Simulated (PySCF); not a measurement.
**MgNH2F (SMILES [NH2][Mg][F]): levels of theory compared**

We compute a comparison of 5 runs (HF/STO-6G, HF/6-311G*, HF-D4/def2-TZVP, BP86-D3M(BJ)/STO-3G, wB97M-D3(BJ)/6-31+G*) of MgNH2F. Input form: a Python script.

Program for the calculation: PySCF 2.14.0.

7 further runs of the same task are left out: 1 that didn't finish, 6 set aside as unsound or not needed.

### 1 Starting point

MgNH2F has 5 atoms, charge 0, and is taken as a singlet. SMILES: `[NH2][Mg][F]`. Geometry: relaxed at PBE0-D4/def2-TZVP.

Bond lengths: N1–Mg2 1.876 Å, Mg2–F3 1.755 Å, N1–H4 1.009 Å, N1–H5 1.009 Å. Angles: N1–Mg2–F3 180.0°, Mg2–N1–H4 126.3°, Mg2–N1–H5 126.3°, H4–N1–H5 107.3°.

### 2 A stability test at HF/STO-6G (density fitting) (run 1)

File input.py:

```python
from pyscf import gto
from pyscf import df

mol = gto.M(
    atom='''
N   -0.550500   0.605900  -0.218900
Mg   0.668100  -0.744500   0.240100
F    1.808300  -2.007900   0.669400
H   -0.549300   1.554100   0.125000
H   -1.326800   0.518800  -0.857000
''',
    basis='sto-6g',
    verbose=4,
    max_memory=1860,
    symmetry=True,
)

mf = mol.RHF()
mf = mf.density_fit(auxbasis=df.aug_etb(mol, beta=2.0))
mf.kernel()

e_tot = mf.e_tot
print('E = %.10f Eh' % e_tot)
mo_i, mo_e, stable_i, stable_e = mf.stability(internal=True, external=True, return_status=True)
print('stable: internal', stable_i, 'external', stable_e)
```

Started as:

```sh
OMP_NUM_THREADS=1 python input.py
```

Output:

```text
PySCF version 2.14.0

[... 72 lines left out ...]
converged SCF energy = -351.560904061156
[... 7 lines left out ...]
stable: internal True external True
```

Wall time 0.89 s (1 thread of Intel Xeon Platinum 8488C (Sapphire Rapids), shared host); peak memory 0.12 GiB.

### 3 The stability of the SCF solution at HF/6-311G(d) (density fitting, Cartesian functions) (run 2)

File input.py:

```python
# [NH2][Mg][F]
from pyscf import gto, scf
from pyscf import df

system = gto.Mole()
system.atom = '''
N   -0.550500   0.605900  -0.218900
Mg   0.668100  -0.744500   0.240100
F    1.808300  -2.007900   0.669400
H   -0.549300   1.554100   0.125000
H   -1.326800   0.518800  -0.857000
'''
system.cart = True
system.verbose = 4
system.max_memory = 1860
system.basis = '6-311g*'
system.symmetry = True
system.build()

myscf = scf.RHF(system)
myscf = myscf.density_fit(auxbasis=df.aug_etb(system, beta=2.0))
myscf.diis_space = 4
myscf.kernel()

etot = myscf.e_tot
print('E(%s) = %.9f' % ('HF', etot))
mo_i, mo_e, stable_i, stable_e = myscf.stability(internal=True, external=True, return_status=True)
print('stable: internal', stable_i, 'external', stable_e)
```

Started as:

```sh
OMP_NUM_THREADS=1 python input.py
```

Output:

```text
PySCF version 2.14.0

[... 85 lines left out ...]
converged SCF energy = -354.776165054056
[... 7 lines left out ...]
stable: internal True external True
```

It took 6 s on 1 thread of Intel Xeon Platinum 8488C (Sapphire Rapids), shared host; peak memory 0.15 GiB.

### 4 The charge distribution at HF-D4/def2-TZVP (sfX2C, density fitting with def2-universal-jkfit, SMD water) (run 3)

File job.py:

```python
import numpy
from pyscf import gto, scf, lo, solvent

mol = gto.M(
    atom=[
    ('N', (-0.550500, 0.605900, -0.218900)),
    ('Mg', (0.668100, -0.744500, 0.240100)),
    ('F', (1.808300, -2.007900, 0.669400)),
    ('H', (-0.549300, 1.554100, 0.125000)),
    ('H', (-1.326800, 0.518800, -0.857000)),
],
    max_memory=1860,
    verbose=3,
    basis='def2-tzvp',
)

calc0 = mol.RHF()
calc0 = calc0.sfx2c1e()
calc0 = calc0.density_fit(auxbasis='def2-universal-jkfit')
calc0 = calc0.SMD()
calc0.with_solvent.solvent = 'water'
calc0.disp = 'd4'
calc0.kernel()

energy = calc0.e_tot
print('Final energy', energy)
dip = calc0.dip_moment()
pop, q = calc0.mulliken_pop()
quad = calc0.quad_moment()
occ = calc0.mo_coeff[:, calc0.mo_occ > 0]
iaos = lo.vec_lowdin(lo.iao.iao(mol, occ), calc0.get_ovlp())
c = iaos.T @ calc0.get_ovlp() @ occ
pop_iao, q_iao = scf.hf.mulliken_pop(lo.iao.reference_mol(mol), (c * calc0.mo_occ[calc0.mo_occ > 0]) @ c.T, numpy.eye(c.shape[0]), verbose=0)
print('IAO charges', numpy.round(q_iao, 4))
```

Started as:

```sh
OMP_NUM_THREADS=1 python job.py
```

Output:

```text
converged SCF energy = -355.254196033407
Final energy -355.2541960334074
Dipole moment(X, Y, Z, Debye): -1.35201,  1.50119, -0.51222
[... 115 lines left out ...]
IAO charges [-1.3095  1.7656 -0.923   0.2334  0.2334]
```

Wall time 21 s (1 thread of Intel Xeon Platinum 8488C (Sapphire Rapids), shared host); peak memory 0.42 GiB.

Atomic charges (e):

```
atom  Mulliken     IAO
  N1    -1.114  -1.310
 Mg2    +1.378  +1.766
  F3    -0.755  -0.923
  H4    +0.246  +0.233
  H5    +0.246  +0.233
```

Run 4 isn't shown in full; the table further down has it.

### 5 Energy and one-electron properties at wB97M-D3(BJ)/6-31+G(d) (Cartesian functions) (run 5)

File job.py:

```python
# [NH2][Mg][F]
import numpy
from pyscf import gto, scf, dft, lo

system = gto.M(
    atom='''
N       -0.550500       0.605900      -0.218900
Mg       0.668100      -0.744500       0.240100
F        1.808300      -2.007900       0.669400
H       -0.549300       1.554100       0.125000
H       -1.326800       0.518800      -0.857000
''',
    verbose=3,
    charge=0,
    max_memory=1860,
    cart=True,
    spin=0,
    basis='6-31+g*',
)

mf = dft.RKS(system, xc='wb97m-d3bj')
mf.init_guess = 'atom'
mf.kernel()

e_tot = mf.e_tot
print('Final energy', e_tot)
mf.analyze()
quad = mf.quad_moment()
occ = mf.mo_coeff[:, mf.mo_occ > 0]
iaos = lo.vec_lowdin(lo.iao.iao(system, occ), mf.get_ovlp())
c = iaos.T @ mf.get_ovlp() @ occ
pop_iao, q_iao = scf.hf.mulliken_pop(lo.iao.reference_mol(system), (c * mf.mo_occ[mf.mo_occ > 0]) @ c.T, numpy.eye(c.shape[0]), verbose=0)
print('IAO charges', numpy.round(q_iao, 4))
```

Started as:

```sh
OMP_NUM_THREADS=1 python job.py
```

Output:

```text
converged SCF energy = -356.024686871808
[... 7 lines left out ...]
MO #6   energy= -1.9788289774258   occ= 2
[... 11 lines left out ...]
MO #18  energy= 0.016919906626495  occ= 0
[... 11 lines left out ...]
MO #30  energy= 0.287325868265711  occ= 0
[... 11 lines left out ...]
MO #42  energy= 0.848822989060312  occ= 0
[... 11 lines left out ...]
MO #54  energy= 1.93142652012391   occ= 0
[... 17 lines left out ...]
Dipole moment(X, Y, Z, Debye): -1.42234,  1.57833, -0.53777
[... 2 lines left out ...]
IAO charges [-1.2741  1.6793 -0.8924  0.2436  0.2436]
```

Run time: 8.7 s. Hardware: 1 thread of Intel Xeon Platinum 8488C (Sapphire Rapids), shared host; peak memory 0.34 GiB.

Atomic charges (e):

```
atom  Mulliken     IAO
  N1    -1.192  -1.274
 Mg2    +1.058  +1.679
  F3    -0.608  -0.892
  H4    +0.371  +0.244
  H5    +0.371  +0.244
```

### 6 The series

```
run                                                                          level  Cartesian functions  diis space  energy (Eh)  dipole moment (D)  HOMO energy (eV)  LUMO energy (eV)  wall time
  1                                                    HF/STO-6G (density fitting)                   no           –  -351.560904               0.57             -6.24             10.70     0.89 s
  2                              HF/6-311G* (density fitting, Cartesian functions)                  yes           4  -354.776165               2.32             -9.78              1.10        6 s
  3  HF-D4/def2-TZVP (sfX2C, density fitting with def2-universal-jkfit, SMD water)                   no           –  -355.254196               2.08             -9.44              1.81       21 s
  4                                          BP86-D3M(BJ)/STO-3G (density fitting)                  yes           –  -351.190432               0.11              0.51              5.49      8.7 s
  5                                     wB97M-D3(BJ)/6-31+G* (Cartesian functions)                  yes           –  -356.024687               2.19             -9.05             -0.38      8.7 s
```

### 7 Results

```
                quantity          value
     run 5: total energy  -356.02469 Eh
    run 5: dipole moment         2.19 D
      run 5: HOMO energy       -9.05 eV
      run 5: LUMO energy       -0.38 eV
    run 5: HOMO–LUMO gap        8.67 eV
run 5: dispersion energy   -7.13 kJ/mol
```

The dipole moment (its size) runs from 0.11 D (BP86-D3M(BJ)/STO-3G) to 2.32 D (HF/6-311G*). The two ends differ in method and basis. The HOMO–LUMO gap runs from 4.98 eV (BP86-D3M(BJ)/STO-3G) to 16.94 eV (HF/STO-6G). Totals of different functionals can't be ranked against each other. Some runs of one species differ in core potentials or relativity; totals across that change don't compare. In runs 1, 4 the basis is minimal, so the values are rough. All runs together took 45 s, the longest 21 s.
